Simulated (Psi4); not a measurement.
# CH2NO (SMILES C=N[O]) at UB3LYP/6-31G(d) (spherical functions)

Aim: the vertical electron affinity of CH2NO at UB3LYP/6-31G* (spherical functions), from 2 runs. 

Program for the calculation: Psi4 1.11.

### Step 1. The system as given

The species is CH2NO (5 atoms), meant as a doublet with charge 0. As SMILES, `C=N[O]`. The shape is that of a GFN2-xTB optimisation.

Bond lengths: C1–N2 1.249 Å, N2–O3 1.213 Å, C1–H4 1.088 Å, C1–H5 1.076 Å. Angles: C1–N2–O3 141.9°, N2–C1–H4 123.2°, N2–C1–H5 118.4°, H4–C1–H5 118.4°.

### Step 2. Energy and gradient at UB3LYP/6-31G(d) (spherical functions)

The input, job.in:

```
memory 1.6 GB

molecule m {
  0 2
  C     -0.360350     0.293030    -0.157290
  N      0.651970    -0.149800     0.425370
  O      1.319840    -1.154690     0.548480
  H     -0.973290    -0.307680    -0.826120
  H     -0.638170     1.319140     0.009570
  symmetry c1
}

set globals {
  basis                6-31G*
  reference            uks
  puream               true
  e_convergence        1e-09
  d_convergence        1e-08
  scf_type             pk
  dft_radial_points    99
  dft_spherical_points 590
  maxiter              200
}

e, wfn = gradient("b3lyp", return_wfn=True)
oeprop(wfn, "WIBERG_LOWDIN_INDICES", "DIPOLE", "MAYER_INDICES", title="B3LYP")
```

Run with:

```console
$ psi4 -n 1 job.in job.out
```

job.out:

```text
[...]
  Running in c1 symmetry.
[...]
  Nuclear repulsion =   65.778317617365190
[...]
  Multiplicity = 2
[...]
  Nalpha       = 12
  Nbeta        = 11
[...]
    Number of basis functions: 46
[...]
   @UKS iter   1:  -169.07716106983187   -2.35102e-01   9.49746e-03 DIIS/ADIIS
[...]
   @UKS iter  15:  -169.17388350107865   -5.68434e-14   4.45834e-09 DIIS
[...]
   @S^2 Observed:                7.575762877E-01
[...]
    Orbital Energies [Eh]
    ---------------------
    Alpha Occupied:
       1A    -19.216246     2A    -14.459092     3A    -10.231707
       4A     -1.171847     5A     -0.887353     6A     -0.606296
       7A     -0.534903     8A     -0.526770     9A     -0.479664
      10A     -0.416058    11A     -0.271236    12A     -0.247245
    Alpha Virtual:
      13A     -0.003847    14A      0.114688    15A      0.151937
      16A      0.233343    17A      0.293409    18A      0.526750
      19A      0.587770    20A      0.614649    21A      0.669865
      22A      0.693130    23A      0.725629    24A      0.806830
      25A      0.833755    26A      0.912152    27A      0.942857
[...]
  @UKS Final Energy:  -169.17388350107865
   => Energetics <=
    Nuclear Repulsion Energy =             65.7783176173651896
    One-Electron Energy =                -359.7080989304720333
    Two-Electron Energy =                 142.2361411659120449
    DFT Exchange-Correlation Energy =     -17.4802433538838642
    Empirical Dispersion Energy =           0.0000000000000000
    VV10 Nonlocal Energy =                  0.0000000000000000
    Total Energy =                       -169.1738835010786488
[...]
  -Total Gradient:
     Atom            X                  Y                   Z
    ------   -----------------  -----------------  -----------------
       1        0.031082220318    -0.007584274404     0.020117842684
       2       -0.026398286658    -0.006120971419    -0.021396802442
       3       -0.004803727853     0.015582484286     0.001991205493
       4       -0.000211126911     0.004159977364     0.001365450302
       5        0.000329987128    -0.006035958061    -0.002077948262
[...]
 Multipole Moments:
 ------------------------------------------------------------------------------------
     Multipole            Electronic (a.u.)      Nuclear  (a.u.)        Total (a.u.)
 ------------------------------------------------------------------------------------
 L = 1.  Multiply by 2.5417464519 to convert [e a0] to [Debye]
 Dipole X            :          1.8970258           -2.5421131           -0.6450873
 Dipole Y            :         -1.1640202            1.6267012            0.4626810
 Dipole Z            :          0.9708886           -1.2766059           -0.3057173
 Magnitude           :                                                    0.8506906
[...]
```

It took 12 s on 1 thread of AMD EPYC 9R45 (Zen 5), shared host; peak memory 0.57 GiB.

### Step 3. The singlet anion

The input, ch2no.xyz:

```xyz
5
CH2NO
C     -0.360350     0.293030    -0.157290
N      0.651970    -0.149800     0.425370
O      1.319840    -1.154690     0.548480
H     -0.973290    -0.307680    -0.826120
H     -0.638170     1.319140     0.009570
```

The input, run.py:

```python
import numpy as np
from ase.calculators.psi4 import Psi4
from ase.io import read

mol = read('ch2no.xyz')
calc = Psi4(atoms=mol, method='b3lyp', basis='6-31G*', memory='1600MB', num_threads=1, charge=-1, multiplicity=1, label='psi4-calc', reference='rks')
calc.psi4.set_options({'puream': True, 'e_convergence': 1e-09, 'd_convergence': 1e-08, 'scf_type': 'pk', 'dft_radial_points': 99, 'dft_spherical_points': 590})
mol.calc = calc

forces = mol.get_forces()
print(f'energy: {mol.get_potential_energy():.6f} eV')
print('forces / eV A^-1')
print(np.round(forces, 5))
```

Run with:

```console
$ python run.py
```

psi4-calc.dat:

```text
[...]
  Running in c1 symmetry.
[...]
  Nuclear repulsion =   65.778317617365190
[...]
  Multiplicity = 1
[...]
  Nalpha       = 12
  Nbeta        = 12
[...]
    Number of basis functions: 46
[...]
   @RKS iter   1:  -168.89556738575604   -5.35083e-02   1.54144e-02 ADIIS/DIIS
[...]
   @RKS iter  12:  -169.15836401239881   -2.55795e-13   1.95780e-09 DIIS
[...]
    Orbital Energies [Eh]
    ---------------------
    Doubly Occupied:
       1A    -18.838072     2A    -14.097182     3A     -9.926196
       4A     -0.814181     5A     -0.552712     6A     -0.306187
       7A     -0.214725     8A     -0.193106     9A     -0.148964
      10A     -0.082385    11A      0.042055    12A      0.124360
[...]
  @RKS Final Energy:  -169.15836401239881
   => Energetics <=
    Nuclear Repulsion Energy =             65.7783176173651896
    One-Electron Energy =                -367.0798388972455655
    Two-Electron Energy =                 149.9313299410208344
    DFT Exchange-Correlation Energy =     -17.7881726735392753
    Empirical Dispersion Energy =           0.0000000000000000
    VV10 Nonlocal Energy =                  0.0000000000000000
    Total Energy =                       -169.1583640123988062
[...]
 Multipole Moments:
 ------------------------------------------------------------------------------------
     Multipole            Electronic (a.u.)      Nuclear  (a.u.)        Total (a.u.)
 ------------------------------------------------------------------------------------
 L = 1.  Multiply by 2.5417464519 to convert [e a0] to [Debye]
 Dipole X            :          2.3107102           -2.5421131           -0.2314029
 Dipole Y            :         -1.3718097            1.6267012            0.2548915
 Dipole Z            :          1.1991778           -1.2766059           -0.0774281
 Magnitude           :                                                    0.3528627
[...]
  -Total Gradient:
     Atom            X                  Y                   Z
    ------   -----------------  -----------------  -----------------
       1        0.029733047477     0.019283499010     0.028799628417
       2       -0.019425201947    -0.123491309801    -0.059109820973
       3       -0.036591562423     0.108621023019     0.012627067011
       4        0.020109674793     0.008606247706     0.017987023134
       5        0.006173030132    -0.013018167836    -0.000304189612
[...]
```

Standard output:

```text
energy: -4603.033542 eV
forces / eV A^-1
[[-1.52893 -0.9916  -1.48094]
 [ 0.99888  6.35018  3.03955]
 [ 1.88161 -5.58552 -0.64931]
 [-1.03408 -0.44255 -0.92493]
 [-0.31743  0.66942  0.01564]]
```

Run time: 6.9 s. Hardware: 1 thread of AMD EPYC 9R45 (Zen 5), shared host; peak memory 0.59 GiB.

### Step 4. Outcome

At UB3LYP/6-31G* (spherical functions):

| quantity | value |
| --- | --- |
| doublet CH2NO: total energy | -169.17388 Eh |
| doublet CH2NO: dipole moment | 2.16 D |
| doublet CH2NO: HOMO energy (highest over α and β) | -6.73 eV |
| doublet CH2NO: LUMO energy (lowest over α and β) | -2.55 eV |
| doublet CH2NO: ⟨S²⟩ | 0.758 |
| doublet CH2NO: largest force on an atom | 1.943 eV/Å |
| singlet anion: total energy | -169.15836 Eh |
| singlet anion: HOMO energy | 3.38 eV |
| singlet anion: LUMO energy | 8.36 eV |
| singlet anion: HOMO–LUMO gap (to an unbound level, set by the basis) | 4.98 eV |
| singlet anion: largest force on an atom | 7.111 eV/Å |
| vertical electron affinity (to the singlet anion) | -0.422 eV |

The anion lies 0.42 eV (40.7 kJ/mol) above the neutral: the electron isn't bound at this level, and such a value depends on the basis. Without diffuse functions anions come out too high. The largest force (doublet CH2NO) is 1.94 eV/Å: the shape isn't a stationary point for this species at this level. The HOMO (singlet anion) lies at positive energy, 3.38 eV; only total energies tell whether the electron is bound.
